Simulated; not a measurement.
**A basis-limit estimate, worked out**

The pair of CH2O (SMILES C=O, atoms 1–4) and SO2 (SMILES O=S=O, atoms 5–7), both closed shells, in one local arrangement (a lower one may exist), relaxed at PBE0-D4/def2-TZVP:

```json
{"atom": "C1", "x (Å)": "0.0241", "y (Å)": "-0.0434", "z (Å)": "-1.3577"}
{"atom": "O2", "x (Å)": "0.4560", "y (Å)": "0.8911", "z (Å)": "-0.7400"}
{"atom": "H3", "x (Å)": "0.2134", "y (Å)": "-0.1453", "z (Å)": "-2.4408"}
{"atom": "H4", "x (Å)": "-0.5764", "y (Å)": "-0.8307", "z (Å)": "-0.8660"}
{"atom": "O5", "x (Å)": "-1.1177", "y (Å)": "-0.4592", "z (Å)": "1.4060"}
{"atom": "S6", "x (Å)": "-0.1433", "y (Å)": "0.5275", "z (Å)": "1.7887"}
{"atom": "O7", "x (Å)": "1.1439", "y (Å)": "0.0600", "z (Å)": "2.2096"}
```

Both fragments are computed in the basis of the whole pair.

Computed with an electronic-structure code (basis: def2-TZVPPD and def2-QZVPPD); correlated methods freeze the cores.

Energies in eV:

| quantity | pair | first fragment | second fragment |
| --- | --- | --- | --- |
| Hartree–Fock, triple zeta (X = 3) | -17992.91520 | -3099.86873 | -14892.92216 |
| Hartree–Fock, quadruple zeta (X = 4) | -17993.56695 | -3100.00173 | -14893.43768 |
| MP2 correlation, X = 3 | -28.78551 | -10.76303 | -17.97259 |
| MP2 correlation, X = 4 | -30.91567 | -11.50866 | -19.33191 |
| CCSD(T) correlation, X = 3 | -30.25916 | -11.49471 | -18.71542 |

(1) Work out the interaction energy at the basis limit: extrapolate Hartree–Fock as E(X) = E∞ + A exp(−7.88 √X) and the MP2 correlation as E(X) = E∞ + B X^−2.97 (the exponents that Neese and Valeev fitted for def2-TZVPP and QZVPP, reused here for the diffuse sets), then add CCSD(T) − MP2 in triple zeta.

The T1 diagnostic stays at or below 0.022. The restricted Hartree–Fock reference is unstable towards an unrestricted one at one or more of these structures.

Results:

(1) Each step is linear, so take the differences first (pair − first fragment − second fragment): Hartree–Fock -0.12431 (X = 3) and -0.12754 (X = 4); MP2 correlation -0.04989 and -0.07510; CCSD(T) correlation -0.04903.
Two points give E∞ = E(4) + w [E(4) − E(3)], with w = 1/(exp(7.88 (2 − √3)) − 1) = 0.1377 for Hartree–Fock and w = 1/((4/3)^2.97 − 1) = 0.7407 for the correlation.
Hartree–Fock: -0.12754 + 0.1377 × (-0.00323) = -0.1280 eV.
MP2 correlation: -0.07510 + 0.7407 × (-0.02521) = -0.0938 eV.
CCSD(T) − MP2: -0.04903 − (-0.04989) = 0.0009 eV.
Sum: -0.1280 + (-0.0938) + 0.0009 = -0.2209 eV, or -5.09 kcal/mol. Plain CCSD(T) in triple zeta gives -0.1733 eV, so the larger basis shifts the result by -0.0476 eV.

For scale, one of the runs: CCSD(T)/def2-TZVPPD, 242 basis functions, launched by `dft run in.yaml --threads 4 --pin off --events-out ev --progress --plain --max-ram 9574MiB`. Time: 2.8 min of wall clock on 4 CPU threads of an Arm Neoverse V1; the host was shared. Peak host memory: 4.9 GiB.
